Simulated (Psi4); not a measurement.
# H3PO2 (SMILES O=[PH2]O): QCISD/6-31+G(d) (Cartesian functions)

What is the energy difference between two shapes of H3PO2 at QCISD/6-31+G* (Cartesian functions)? 

The calculation is run with Psi4 1.11.

1 further run of the same task is left out (set aside as unsound or not needed).

### Step 1. The system as given

H3PO2 has 6 atoms, charge 0, and is taken as a singlet. SMILES: `O=[PH2]O`. Geometry: relaxed at GFN2-xTB. This is one conformer, not always the lowest.

Bond lengths: O1–P2 1.446 Å, P2–O3 1.599 Å, P2–H4 1.390 Å, P2–H5 1.390 Å, O3–H6 0.959 Å. Angles: O1–P2–O3 111.7°, O1–P2–H4 116.1°, O1–P2–H5 116.0°, O3–P2–H4 103.6°, O3–P2–H5 103.7°, P2–O3–H6 115.9°, H4–P2–H5 104.3°.

### Step 2. A single-point energy at QCISD/6-31+G(d) (Cartesian functions)

Contents of h3o2p.in:

```
memory 1600 MB

molecule {
  0 1
  O     -0.288120    -1.516860    -0.908560
  P     -0.161880    -0.180090    -0.371450
  O      0.535460    -0.185060     1.066930
  H     -1.351280     0.506310    -0.156640
  H      0.616170     0.703450    -1.110510
  H      0.649650     0.672250     1.480220
  symmetry c1
}

set {
  basis       6-31+G*
  scf_type    pk
  freeze_core true
}

e_tot, wfn = energy('qcisd', return_wfn=True)
print_variables()
```

Started as:

```bash
$ psi4 -i h3o2p.in -o h3o2p.out -n 1
```

h3o2p.out:

```text
[...]
  Running in c1 symmetry.
[...]
  Nuclear repulsion =  125.548169813697115
[...]
  Multiplicity = 1
[...]
  Nalpha       = 17
  Nbeta        = 17
[...]
    Number of basis functions: 67
[...]
   @RHF iter   1:  -492.02120283138282   -2.02835e-01   9.75696e-03 ADIIS/DIIS
[...]
   @RHF iter  12:  -492.21021676793805   -2.27374e-12   2.45517e-09 DIIS
[...]
    Orbital Energies [Eh]
    ---------------------
    Doubly Occupied:
       1A    -80.067317     2A    -20.625942     3A    -20.526453
       4A     -7.603372     5A     -5.501021     6A     -5.500099
       7A     -5.499662     8A     -1.427824     9A     -1.317127
      10A     -0.870152    11A     -0.757301    12A     -0.667837
      13A     -0.610395    14A     -0.562869    15A     -0.540921
      16A     -0.474461    17A     -0.453227
[...]
  @RHF Final Energy:  -492.21021676793805
   => Energetics <=
    Nuclear Repulsion Energy =            125.5481698136971147
    One-Electron Energy =                -929.5048136173174953
    Two-Electron Energy =                 311.7464270356823590
    Total Energy =                       -492.2102167679380500
[...]
 Multipole Moments:
 ------------------------------------------------------------------------------------
     Multipole            Electronic (a.u.)      Nuclear  (a.u.)        Total (a.u.)
 ------------------------------------------------------------------------------------
 L = 1.  Multiply by 2.5417464519 to convert [e a0] to [Debye]
 Dipole X            :         -0.0622766            0.1029865            0.0407099
 Dipole Y            :         -0.6081486            2.8125741            2.2044255
 Dipole Z            :         -0.2545506            0.7946816            0.5401310
 Magnitude           :                                                    2.2699979
[...]
      * MP2 total energy:                   -492.684771523381
[...]
      * MP3 total energy:                   -492.689134033991
[...]
      * QCISD total energy:                 -492.702691206782
[...]
```

Wall time 7.5 s (1 thread of AMD EPYC 7R43 (Zen 3), shared host); peak memory 0.32 GiB.

### Step 3. The distorted shape at the same level

Contents of h3o2p.inp:

```
memory 1.6 GB

molecule geom {
  0 1
  O     -0.313287    -1.518245    -0.946686
  P     -0.156550    -0.159385    -0.385633
  O      0.521624    -0.178087     1.109991
  H     -1.334986     0.535397    -0.118087
  H      0.606408     0.717049    -1.092743
  H      0.642887     0.665112     1.497976
  units angstrom
  symmetry c1
}

set {
  basis 6-31+G*
  scf_type pk
  freeze_core true
}

energy_value, wavefunction = energy('qcisd', return_wfn=True)
print_variables()
```

Started as:

```bash
$ psi4 -n 1 h3o2p.inp h3o2p.out
```

h3o2p.out:

```text
[...]
  Running in c1 symmetry.
[...]
  Nuclear repulsion =  123.297405802927130
[...]
  Multiplicity = 1
[...]
  Nalpha       = 17
  Nbeta        = 17
[...]
    Number of basis functions: 67
[...]
   @RHF iter   1:  -492.01542784915682   -3.04663e-01   9.80230e-03 ADIIS/DIIS
[...]
   @RHF iter  11:  -492.20750297131758   -6.70752e-12   8.45053e-09 DIIS
[...]
    Orbital Energies [Eh]
    ---------------------
    Doubly Occupied:
       1A    -80.076123     2A    -20.621168     3A    -20.533426
       4A     -7.610605     5A     -5.508090     6A     -5.507276
       7A     -5.507025     8A     -1.417186     9A     -1.307375
      10A     -0.876236    11A     -0.753428    12A     -0.666005
      13A     -0.603638    14A     -0.562254    15A     -0.538229
      16A     -0.470973    17A     -0.454432
[...]
  @RHF Final Energy:  -492.20750297131758
   => Energetics <=
    Nuclear Repulsion Energy =            123.2974058029271305
    One-Electron Energy =                -924.9828791615841510
    Two-Electron Energy =                 309.4779703873393828
    Total Energy =                       -492.2075029713175809
[...]
 Multipole Moments:
 ------------------------------------------------------------------------------------
     Multipole            Electronic (a.u.)      Nuclear  (a.u.)        Total (a.u.)
 ------------------------------------------------------------------------------------
 L = 1.  Multiply by 2.5417464519 to convert [e a0] to [Debye]
 Dipole X            :         -0.0236403            0.1109081            0.0872677
 Dipole Y            :         -0.5456931            2.8047827            2.2590896
 Dipole Z            :         -0.4497778            0.8854337            0.4356559
 Magnitude           :                                                    2.3023678
[...]
      * MP2 total energy:                   -492.685390530403
[...]
      * MP3 total energy:                   -492.688536623905
[...]
      * QCISD total energy:                 -492.702836593916
[...]
```

Wall time 7.8 s (1 thread of AMD EPYC 7R43 (Zen 3), shared host); peak memory 0.32 GiB.

### Step 4. Outcome

Level: QCISD/6-31+G* (Cartesian functions), 7 core orbitals frozen.

```
                                                    quantity          value
                                   first shape: total energy  -492.70269 Eh
            first shape: HOMO energy (Hartree–Fock orbitals)      -12.33 eV
            first shape: LUMO energy (Hartree–Fock orbitals)        1.22 eV
          first shape: HOMO–LUMO gap (Hartree–Fock orbitals)       13.55 eV
    first shape: correlation energy (7 core orbitals frozen)     -492.5 mEh
                                  first shape: T1 diagnostic          0.017
                               distorted shape: total energy  -492.70284 Eh
        distorted shape: HOMO energy (Hartree–Fock orbitals)      -12.37 eV
        distorted shape: LUMO energy (Hartree–Fock orbitals)        1.20 eV
      distorted shape: HOMO–LUMO gap (Hartree–Fock orbitals)       13.57 eV
distorted shape: correlation energy (7 core orbitals frozen)     -495.3 mEh
                              distorted shape: T1 diagnostic          0.017
                      energy change with the atoms displaced      -0.004 eV
```

With the atoms displaced the energy falls by 0.00 eV (0.1 kcal/mol). The first shape isn't relaxed at this level, so the change isn't measured from a minimum.
